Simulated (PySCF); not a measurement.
# Basis-set dependence of population analyses: `C/C=C(/F)CF`

C4H6F2.
SMILES with atom numbers: `[CH3:1]/[CH:2]=[C:3](/[F:4])[CH2:5][F:6]` (hydrogens: H7, H8, H9 on C1; H10 on C2; H11, H12 on C5)

PBE0 throughout (PySCF), one geometry, spherical d and f functions. Geometry: PBE0-D3(BJ)/def2-SVP, one conformer, isolated molecule. Atoms taken as equivalent share a column and are averaged. The first 7 of 9 kinds of atom are listed.

Mulliken charges (e):

```
        basis  functions      C1      C2      C3      F4      C5      F6  H7/H8/H9
       STO-3G         36  -0.243  -0.120  +0.081  -0.081  -0.053  -0.102    +0.088
        6-31G         66  -0.555  -0.177  +0.291  -0.331  -0.035  -0.326    +0.190
     pcSseg-0         66  -0.685  -0.273  +0.198  -0.360  -0.007  -0.373    +0.252
       6-31G*         96  -0.583  -0.242  +0.382  -0.330  -0.031  -0.322    +0.194
      cc-pVDZ        114  -0.039  -0.145  +0.024  -0.189  +0.240  -0.219    +0.059
     def2-SVP        114  -0.021  -0.198  +0.078  -0.226  +0.298  -0.257    +0.057
  aug-cc-pVDZ        192  +0.253  +0.420  +0.459  -0.582  +0.815  -0.432    -0.055
6-311+G(2d,p)        198  -0.659  +0.183  +0.256  -0.292  -0.150  -0.257    +0.159
    def2-TZVP        222  -0.339  -0.211  +0.166  -0.198  +0.020  -0.218    +0.136
      cc-pVTZ        264  -0.279  -0.215  +0.173  -0.181  +0.107  -0.207    +0.107
     IGLO-III        270  -0.375  -0.140  +0.300  -0.256  -0.045  -0.256    +0.128
```

IAO charges (e):

| basis | functions | C1 | C2 | C3 | F4 | C5 | F6 | H7/H8/H9 |
| --- | --- | --- | --- | --- | --- | --- | --- | --- |
| STO-3G | 36 | -0.399 | -0.195 | +0.114 | -0.093 | -0.117 | -0.132 | +0.141 |
| 6-31G | 66 | -0.442 | -0.188 | +0.227 | -0.266 | -0.017 | -0.291 | +0.162 |
| pcSseg-0 | 66 | -0.437 | -0.196 | +0.220 | -0.253 | -0.014 | -0.285 | +0.160 |
| 6-31G* | 96 | -0.420 | -0.196 | +0.255 | -0.272 | +0.022 | -0.300 | +0.152 |
| cc-pVDZ | 114 | -0.419 | -0.200 | +0.256 | -0.273 | +0.020 | -0.302 | +0.153 |
| def2-SVP | 114 | -0.411 | -0.194 | +0.254 | -0.273 | +0.025 | -0.303 | +0.150 |
| aug-cc-pVDZ | 192 | -0.428 | -0.200 | +0.259 | -0.286 | +0.020 | -0.314 | +0.157 |
| 6-311+G(2d,p) | 198 | -0.430 | -0.199 | +0.258 | -0.287 | +0.018 | -0.315 | +0.158 |
| def2-TZVP | 222 | -0.430 | -0.201 | +0.262 | -0.286 | +0.022 | -0.314 | +0.157 |
| cc-pVTZ | 264 | -0.432 | -0.202 | +0.262 | -0.284 | +0.020 | -0.312 | +0.157 |
| IGLO-III | 270 | -0.432 | -0.200 | +0.260 | -0.287 | +0.019 | -0.315 | +0.158 |

Hirshfeld charges (e):

| basis | functions | C1 | C2 | C3 | F4 | C5 | F6 | H7/H8/H9 |
| --- | --- | --- | --- | --- | --- | --- | --- | --- |
| STO-3G | 36 | -0.034 | -0.076 | +0.040 | -0.040 | +0.066 | -0.070 | +0.020 |
| 6-31G | 66 | -0.098 | -0.068 | +0.061 | -0.099 | +0.038 | -0.103 | +0.040 |
| pcSseg-0 | 66 | -0.104 | -0.068 | +0.066 | -0.088 | +0.033 | -0.095 | +0.038 |
| 6-31G* | 96 | -0.100 | -0.073 | +0.062 | -0.088 | +0.035 | -0.093 | +0.038 |
| cc-pVDZ | 114 | -0.112 | -0.075 | +0.059 | -0.074 | +0.020 | -0.079 | +0.040 |
| def2-SVP | 114 | -0.115 | -0.073 | +0.066 | -0.082 | +0.022 | -0.086 | +0.041 |
| aug-cc-pVDZ | 192 | -0.124 | -0.075 | +0.061 | -0.086 | +0.015 | -0.089 | +0.046 |
| 6-311+G(2d,p) | 198 | -0.117 | -0.075 | +0.059 | -0.090 | +0.021 | -0.092 | +0.044 |
| def2-TZVP | 222 | -0.120 | -0.074 | +0.062 | -0.086 | +0.018 | -0.088 | +0.044 |
| cc-pVTZ | 264 | -0.121 | -0.075 | +0.063 | -0.082 | +0.017 | -0.084 | +0.043 |
| IGLO-III | 270 | -0.124 | -0.075 | +0.062 | -0.087 | +0.015 | -0.088 | +0.045 |

ESP-fitted charges (e):

| basis | functions | C1 | C2 | C3 | F4 | C5 | F6 | H7/H8/H9 |
| --- | --- | --- | --- | --- | --- | --- | --- | --- |
| STO-3G | 36 | -0.326 | -0.133 | +0.158 | -0.105 | -0.049 | -0.090 | +0.104 |
| 6-31G | 66 | -0.276 | -0.217 | +0.202 | -0.247 | +0.161 | -0.255 | +0.107 |
| pcSseg-0 | 66 | -0.331 | -0.236 | +0.228 | -0.253 | +0.133 | -0.253 | +0.122 |
| 6-31G* | 96 | -0.267 | -0.180 | +0.137 | -0.173 | +0.052 | -0.179 | +0.101 |
| cc-pVDZ | 114 | -0.209 | -0.195 | +0.130 | -0.181 | +0.096 | -0.194 | +0.087 |
| def2-SVP | 114 | -0.203 | -0.205 | +0.153 | -0.199 | +0.118 | -0.209 | +0.085 |
| aug-cc-pVDZ | 192 | -0.316 | -0.158 | +0.158 | -0.217 | +0.069 | -0.205 | +0.114 |
| 6-311+G(2d,p) | 198 | -0.317 | -0.164 | +0.158 | -0.217 | +0.057 | -0.207 | +0.116 |
| def2-TZVP | 222 | -0.294 | -0.169 | +0.156 | -0.207 | +0.062 | -0.198 | +0.108 |
| cc-pVTZ | 264 | -0.275 | -0.169 | +0.144 | -0.197 | +0.058 | -0.192 | +0.103 |
| IGLO-III | 270 | -0.294 | -0.160 | +0.149 | -0.211 | +0.062 | -0.202 | +0.109 |

Some averages cover members that differ in this geometry, most widely: H7/H8/H9, Mulliken in aug-cc-pVDZ -0.185 to +0.011; H7/H8/H9, Mulliken in 6-31G +0.181 to +0.207 e.

Which scheme is steadiest as the basis changes?

Largest range over the bases for any column: Hirshfeld 0.09 e, IAO 0.19 e, ESP-fitted 0.21 e, Mulliken 0.96 e. Hirshfeld charges move least and Mulliken charges most, counted in e. Without the minimal STO-3G basis the ranges are Hirshfeld 0.03, IAO 0.04, ESP-fitted 0.13, Mulliken 0.96 e.

How much do the charges still move between the two largest bases, cc-pVTZ and IGLO-III?

At most, over all atoms: Mulliken 0.152 e, IAO 0.003 e, Hirshfeld 0.005 e, ESP-fitted 0.019 e.

What do the same runs give for the total energy, the frontier levels and the dipole moment?

```
        basis  energy (Eh)  HOMO (eV)  LUMO (eV)  μ (D)
       STO-3G    -350.5621      -4.36       3.88   0.28
        6-31G    -355.2203      -6.99       0.80   0.19
     pcSseg-0    -354.4932      -7.23       0.51   0.06
       6-31G*    -355.2970      -6.81       0.95   0.05
      cc-pVDZ    -355.3260      -6.92       0.76   0.09
     def2-SVP    -355.0423      -7.03       0.65   0.10
  aug-cc-pVDZ    -355.3537      -7.12      -0.04   0.22
6-311+G(2d,p)    -355.4208      -7.14       0.33   0.22
    def2-TZVP    -355.4540      -7.11       0.49   0.17
      cc-pVTZ    -355.4388      -7.06       0.56   0.14
     IGLO-III    -355.4613      -7.12       0.42   0.21
```

The dipole is fixed by the density alone, so its range of 0.23 D shows that the density itself changes with the basis, not only its division among atoms.

Run times: 11 timed runs behind this (inputs of 12 atoms) took 2.4 to 49 s of wall time each (median 10 s), on one thread of Arm Neoverse V2. Of these: PBE0/STO-3G NMR shielding, 2.4 s; PBE0/6-31G NMR shielding, 4.7 s; PBE0/def2-SVP NMR shielding, 8.9 s; PBE0/6-311+G(2d,p) NMR shielding, 25 s; PBE0/def2-TZVP NMR shielding, 35 s; PBE0/IGLO-III NMR shielding, 49 s. This isn't a like-for-like benchmark. The hosts were shared with other jobs, which can slow a run.
